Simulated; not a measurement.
```xyz
8

C    -1.342   -0.298   -0.327
N    -0.240   -0.579    0.227
C     0.786    0.373    0.084
N     1.938    0.243    0.575
H    -1.509    0.628   -0.892
H    -2.172   -0.996   -0.250
H     0.548    1.275   -0.495
H     1.991   -0.645    1.078
```

Total charge 0; spin multiplicity 1.

(1) List the ωB97M-V/def2-TZVPP orbital energies in eV. (Estimate.)

Answers

(1) The calculation gave: Occupied: -395.38, -394.45, -283.46, -283.38, -29.90, -27.67, -21.46, -19.35, -17.26, -16.19, -14.45, -14.04, -10.92, -10.90, -10.41. Lowest empty: 0.44, 3.12, 3.13, 3.72, 4.18, 4.68, 5.05, 6.11.

Wall-clock times of runs on this molecule (8 atoms): B97M-V/def2-TZVPP single point, 6.5 s; wB97M-V/def2-TZVPP single point, 6.5 s. They ran on 2 threads (processor not recorded). The program was a development build.
